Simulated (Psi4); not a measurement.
# AlH (SMILES [AlH]): CAM-B3LYP/def2-TZVP (sweep point 5)

Aim: the vertical ionisation energy of AlH at CAM-B3LYP/def2-TZVP (sweep point 5), from 2 runs. Input form: a Python script.

The results are computed with Psi4 1.11.

4 further runs of the same task are left out: 4 set aside as unsound or not needed.

### 1 The system as given

The species is AlH (2 atoms), meant as a singlet with charge 0. SMILES: `[AlH]`. The shape is that of a PBE0-D4/def2-TZVP optimisation.

Bond lengths: Al1–H2 1.665 Å.

### 2 A single-point energy at CAM-B3LYP/def2-TZVP (sweep point 5)

Contents of job.py:

```python
import psi4

psi4.set_memory(1600000000)
psi4.set_num_threads(1)
psi4.set_output_file('run.log', False)

mol = psi4.geometry("""
0 1
Al     0.00000000     0.00000000    -0.04845258
H      0.00000000     0.00000000     3.09746899
units bohr
symmetry c1
""")

psi4.set_options({
    'basis': 'def2-TZVP',
    'reference': 'rks',
    'puream': True,
    'scf_type': 'pk',
    'dft_radial_points': 75,
    'dft_spherical_points': 302,
})

e_tot, wfn = psi4.energy("cam-b3lyp", molecule=mol, return_wfn=True)
print(f'total energy {e_tot:.8f} hartree = {e_tot * 27.211386:.5f} eV')
```

Command:

```sh
$ python job.py
```

run.log:

```text
[...]
  Running in c1 symmetry.
[...]
  Nuclear repulsion =    4.132334424344851
[...]
  Multiplicity = 1
[...]
  Nalpha       = 7
  Nbeta        = 7
[...]
    Number of basis functions: 43
[...]
   @RKS iter   1:  -242.97000464176594   -4.56203e-01   4.82914e-03 ADIIS/DIIS
[...]
   @RKS iter   6:  -242.98277357840493   -5.08698e-08   4.69145e-07 DIIS
[...]
    Orbital Energies [Eh]
    ---------------------
    Doubly Occupied:
       1A    -56.108662     2A     -4.214595     3A     -2.768834
       4A     -2.768834     5A     -2.761038     6A     -0.429093
       7A     -0.257968
[...]
  @RKS Final Energy:  -242.98277357840493
   => Energetics <=
    Nuclear Repulsion Energy =              4.1323344243448510
    One-Electron Energy =                -345.6906929716990362
    Two-Electron Energy =                 112.9251801002558722
    DFT Exchange-Correlation Energy =     -14.3495951313066019
    Empirical Dispersion Energy =           0.0000000000000000
    VV10 Nonlocal Energy =                  0.0000000000000000
    Total Energy =                       -242.9827735784049310
[...]
 Multipole Moments:
 ------------------------------------------------------------------------------------
     Multipole            Electronic (a.u.)      Nuclear  (a.u.)        Total (a.u.)
 ------------------------------------------------------------------------------------
 L = 1.  Multiply by 2.5417464519 to convert [e a0] to [Debye]
 Dipole X            :          0.0000000            0.0000000            0.0000000
 Dipole Y            :          0.0000000            0.0000000            0.0000000
 Dipole Z            :         -1.6357403            1.5600499           -0.0756904
 Magnitude           :                                                    0.0756904
[...]
```

Standard output:

```text
total energy -242.98277358 hartree = -6611.89804 eV
```

Wall time 3.3 s (1 thread of Intel Xeon at 2.70GHz, shared host); peak memory 0.27 GiB.

### 3 The doublet cation at the same level

Contents of calc.py:

```python
import psi4

psi4.set_memory('1600 MB')
psi4.set_num_threads(1)
psi4.set_output_file('run.log', False)

molecule = psi4.geometry("""
1 2
Al     0.00000000     0.00000000    -0.04845258
H      0.00000000     0.00000000     3.09746899
units au
symmetry c1
""")

psi4.set_options({
    'reference': 'uks',
    'puream': True,
    'scf_type': 'pk',
    'dft_radial_points': 75,
    'dft_spherical_points': 302,
    'maxiter': 100,
})

e_tot, wfn = psi4.energy('cam-b3lyp/def2-TZVP', return_wfn=True)
print(f'total energy {e_tot:.8f} hartree = {e_tot * 27.211386:.5f} eV')
```

Command:

```sh
$ python calc.py
```

run.log:

```text
[...]
  Running in c1 symmetry.
[...]
  Nuclear repulsion =    4.132334424344851
[...]
  Multiplicity = 2
[...]
  Nalpha       = 7
  Nbeta        = 6
[...]
    Number of basis functions: 43
[...]
   @UKS iter   1:  -242.65613869196912   -1.42337e-01   4.16769e-03 DIIS/ADIIS
[...]
   @UKS iter   8:  -242.68022911802080   -8.16704e-08   5.90949e-07 DIIS
[...]
   @S^2 Observed:                7.626897278E-01
[...]
    Orbital Energies [Eh]
    ---------------------
    Alpha Occupied:
       1A    -56.439715     2A     -4.541084     3A     -3.094199
       4A     -3.094199     5A     -3.090198     6A     -0.729324
       7A     -0.565016
    Alpha Virtual:
       8A     -0.271942     9A     -0.271942    10A     -0.146596
      11A     -0.047782    12A     -0.038615    13A     -0.038615
      14A     -0.020152    15A     -0.020152    16A      0.005800
      17A      0.034827    18A      0.034827    19A      0.122835
      20A      0.217356    21A      0.499980    22A      0.499980
      23A      0.502124    24A      0.502124    25A      0.503956
[...]
  @UKS Final Energy:  -242.68022911802080
   => Energetics <=
    Nuclear Repulsion Energy =              4.1323344243448510
    One-Electron Energy =                -341.3238997553920626
    Two-Electron Energy =                 108.7209238913396661
    DFT Exchange-Correlation Energy =     -14.2095876783132642
    Empirical Dispersion Energy =           0.0000000000000000
    VV10 Nonlocal Energy =                  0.0000000000000000
    Total Energy =                       -242.6802291180208044
[...]
 Multipole Moments:
 ------------------------------------------------------------------------------------
     Multipole            Electronic (a.u.)      Nuclear  (a.u.)        Total (a.u.)
 ------------------------------------------------------------------------------------
 L = 1.  Multiply by 2.5417464519 to convert [e a0] to [Debye]
 Dipole X            :          0.0000000            0.0000000            0.0000000
 Dipole Y            :         -0.0000000            0.0000000           -0.0000000
 Dipole Z            :         -1.6863186            1.5600499           -0.1262687
 Magnitude           :                                                    0.1262687
[...]
```

Standard output:

```text
total energy -242.68022912 hartree = -6603.66539 eV
```

Run time: 4.5 s. Hardware: 1 thread of Intel Xeon at 2.70GHz, shared host; peak memory 0.27 GiB.

### 4 What came out

At CAM-B3LYP/def2-TZVP (sweep point 5):

| quantity | value |
| --- | --- |
| singlet AlH: total energy | -242.98277 Eh |
| singlet AlH: dipole moment | 0.19 D |
| singlet AlH: HOMO energy | -7.02 eV |
| singlet AlH: LUMO energy | -0.79 eV |
| singlet AlH: HOMO–LUMO gap | 6.23 eV |
| doublet cation: total energy | -242.68023 Eh |
| doublet cation: HOMO energy (highest over α and β) | -15.37 eV |
| doublet cation: LUMO energy (lowest over α and β) | -9.50 eV |
| doublet cation: ⟨S²⟩ | 0.763 |
| vertical ionisation energy (to the doublet cation) | 8.233 eV |

What this shows: The vertical ionisation energy comes to 8.23 eV (190 kcal/mol). −ε(HOMO) before ionisation, 7.02 eV, is 1.21 eV below this ionisation energy.
